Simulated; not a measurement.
Input file:

```yaml
crystal:
  periodic: [false, false, false]
  atoms:
    - {symbol: Be, position_ang: [1.230341, 0.011837, 0.000000]}
    - {symbol: H, position_ang: [1.180341, 0.011837, 0.000000]}
    - {symbol: H, position_ang: [-0.702686, 1.227516, -0.003200]}
    - {symbol: H, position_ang: [-0.677928, -1.241362, 0.003200]}
basis:
  gaussian: {orbitals: cc-pVDZ, point_charges: [{charge: 1.00, position_ang: [5.088, 0.248, 0.413]}]}
total_charge: -1
magnetization: {spin_polarized: false}
correlation: {method: ccsd, electrons: outside_noble_gas}
scf: {lower_state_search: off}
```

```sh
$ dft run in.yaml --threads 1 --pin off --events-out ev --progress --plain --max-ram 2393MiB
```

Q: One thing in this input was set wrong on purpose, beside settings that are merely unusual. What is the gravest fault, and what does the program do?

A: Atoms on top of each other. How the run ends: converged.
```
these checks for a lower state are left out or cut short: stability, starts, cluster_reference, orbital_swaps, neighbouring_geometries, increment
257 factors; integrals over basis functions are off by at most 1.2e-3 eV
mean field evaluation 1: about 481.2794 eV, gradient 2.6e1 eV
mean field evaluation 2: about 481.2834 eV, gradient 2.6e1 eV
mean field evaluation 4: about 478.3083 eV, gradient 2.0e0 eV
mean field evaluation 8: about 478.2729 eV, gradient 3.9e-4 eV
mean field 478.27288340 eV, 17.5762042800 hartree, gradient 1.8e-6 eV, S^2 0.000000; 0 other end points of the search recorded, 0 dependent functions left out
1 core orbitals not correlated: weight in the atoms' cores, before any rotation towards them, 0.969 or more for the frozen orbitals, at most 0.007 for the correlated occupied ones
reference 478.27288340 eV, 17.5762042800 hartree; 3, 3 occupied and 25, 25 virtual orbitals, 257 factors
second order -3.05031688 eV of doubles, -0.00000000 eV of singles
cycle   1  -3.64573757 eV  change   -6.0e-1 eV  update   1.3e-1
cycle   2  -4.10790371 eV  change   -4.6e-1 eV  update   6.6e-2
cycle   3  -4.28035441 eV  change   -1.7e-1 eV  update   3.5e-2
cycle   4  -4.28109602 eV  change   -7.4e-4 eV  update   9.2e-3
cycle   5  -4.28888206 eV  change   -7.8e-3 eV  update   3.7e-3
cycle   6  -4.28590786 eV  change    3.0e-3 eV  update   1.4e-3
cycle   7  -4.28589732 eV  change    1.1e-5 eV  update   7.0e-4
cycle   8  -4.28682832 eV  change   -9.3e-4 eV  update   3.2e-4
cycle   9  -4.28651570 eV  change    3.1e-4 eV  update   1.3e-4
cycle  10  -4.28663002 eV  change   -1.1e-4 eV  update   6.4e-5
cycle  11  -4.28662893 eV  change    1.1e-6 eV  update   3.4e-5
cycle  12  -4.28663077 eV  change   -1.8e-6 eV  update   2.1e-5
cycle  13  -4.28661417 eV  change    1.7e-5 eV  update   1.1e-5
cycle  14  -4.28661324 eV  change    9.3e-7 eV  update   5.3e-6
Total energy: 473.98627016 eV, 17.4186741489 hartree
Checks for a lower state left out: stability, starts, cluster_reference, orbital_swaps, neighbouring_geometries, increment
```

Time and hardware: the CCSD/cc-pVDZ run behind this (4 atoms in its input) needed 0.12 s (wall time) on one thread of Arm Neoverse V1. The host was shared, and the program was a development build.
